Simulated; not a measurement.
Final energies of hydrogen isocyanide in kcal/mol relative to the state "singlet", each level at its own relaxed geometry (unnamed code in def2-TZVP; open shells unrestricted; singlets restricted at PBE, restricted at r2SCAN, restricted at B3LYP (VWN5), restricted at PBE0). Multiplicity 5 is not shown (unconverged, doubtful, dissociated or too high). These are local relaxations, not a global search.

The multiplicity alone is fixed; the levels may sit in different spatial states of the open shells. CCSD(T) was run as well and is left out as doubtful (T1 = 0.072).

The structure taken as zero, at PBE0/def2-TZVP:

```xyz
3

C      1.0951     0.1681    -0.0131
N     -0.0548    -0.0084     0.0006
H     -1.0402    -0.1597     0.0124
```
Charge 0, spin multiplicity 1.

```tsv
state	ends at PBE0 as	PBE	r2SCAN	B3LYP (VWN5)	PBE0
singlet	bonds of the start (C∞v)	0.0	0.0	0.0	0.0
triplet	bonds of the start (Cs)	100.7	97.6	105.0	101.9
```
